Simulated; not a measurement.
One start relaxed at several levels (unnamed code in def2-TZVP; correlated levels with the program's default frozen cores; the program runs unrestricted): hydrogen sulfide, multiplicity 3.

```xyz
3

S     -0.0697     0.6288     0.0148
H     -0.9454    -0.3951    -0.0407
H      1.0151    -0.2337     0.0259
```
Charge 0, spin multiplicity 3.

CCSD(T) started from a stationary point reached with PBE0/def2-TZVP. Bonds are judged by distance (1.2 times the sum of covalent radii, 1.32 for bridging hydrogen, 1.5 where pieces are held stiffly; atoms across a flat four-ring of two O, N, S or halogen bridges, and doubly bridged s-block atoms, are not joined).

The multiplicity alone is fixed; the levels may sit in different spatial states.

```csv
level,first stationary point,lowering from it (kcal/mol),final structure,point group,S–H bonds (Å),lowest mode (cm⁻¹),"rough cost (core-s, shared machine)"
PBE,minimum of the loosely bound pieces,0.0,"separated HS + H (closest contact H···H 3.5 Å), [H].[SH]",Cs,1.357,34,20
r2SCAN,minimum,0.0,"complex of HS + H (closest contact S···H 2.5 Å), [H].[SH]",Cs,1.346,278,20
B3LYP (VWN5),minimum,0.0,"complex of HS + H (closest contact S···H 2.6 Å), [H].[SH]",Cs,1.348,215,20
PBE0,shallow minimum of a very loose contact (lowest mode 29 cm⁻¹),0.0,"separated HS + H (closest contact S···H 3.8 Å), [H].[SH]",Cs,1.346,29,20
CCSD(T),shallow minimum of a very loose contact (lowest mode 20 cm⁻¹),0.0,"separated HS + H (closest contact H···H 4.0 Å), [H].[SH]",Cs,1.346,20,200 (from a pre-relaxed start)
```

Which piece holds the spin is not read from the run.
PBE: At this level the state lies 93.7 kcal/mol above the end found at multiplicity 1.
PBE: At the end point <S²> = 2.00.
PBE, PBE0, CCSD(T): Distances between the pieces and their soft modes are only loosely converged.
r2SCAN: At this level the state lies 91.2 kcal/mol above the end found at multiplicity 1.
r2SCAN, B3LYP (VWN5), PBE0: At the end point <S²> = 2.01.
B3LYP (VWN5): At this level the state lies 92.7 kcal/mol above the end found at multiplicity 1.
PBE0: At this level the state lies 92.8 kcal/mol above the end found at multiplicity 1.
CCSD(T): At this level the state lies 91.4 kcal/mol above the end found at multiplicity 1.
CCSD(T): At the end point <S²> of the reference = 2.01.
